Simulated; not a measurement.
Program: an electronic-structure code.

input.yaml

```yaml
crystal:
  periodic: [false, false, false]
  atoms:
    - { symbol: Al, position_ang: [0.006513, -0.003554, 0.041536] }
    - { symbol: H, position_ang: [0.015015, 0.27583, 1.646838] }
    - { symbol: H, position_ang: [1.384953, 0.144005, -0.722155] }
    - { symbol: H, position_ang: [-1.389366, 0.079392, -0.700021] }
    - { symbol: F, position_ang: [0.057127, -1.930483, 0.820709] }
    - { symbol: H, position_ang: [0.05356, -1.463691, 1.655093] }
basis:
  gaussian: { orbitals: def2-SVP }
hamiltonian:
  xc: b3lyp
  dispersion: d4
neb:
  order_check: false
  images: 7
  f_tol: 0.03
  max_iterations: 8
  initial_path: linear
  final_atoms:
    - { symbol: Al, position_ang: [0.006513, -0.003554, 0.041536] }
    - { symbol: H, position_ang: [0.015015, 0.27583, 1.646838] }
    - { symbol: H, position_ang: [1.384953, 0.144005, -0.722155] }
    - { symbol: H, position_ang: [-1.389366, 0.079392, -0.700021] }
    - { symbol: F, position_ang: [0.057127, -1.930483, 0.820709] }
    - { symbol: H, position_ang: [0.05356, -1.463691, 1.655093] }
```

Command:

```bash
$ dft run input.yaml --threads 1 --pin off --max-ram 2048MiB --backend cpu --events-out ev --progress --plain --runs-dir out
```

Q: What does the program answer?

A: The program refused the input.

```
Error: invalid value for `neb.final_atoms`: is identical to crystal.atoms — the two endpoints must differ for a path to exist
```

The B3LYP-D4/def2-SVP path search behind this (6 atoms in its input) lasted 0.03 s of wall time on one thread of Intel Xeon Platinum 8259CL (Skylake/Cascade Lake). The host was shared with other jobs. The program was a development build.
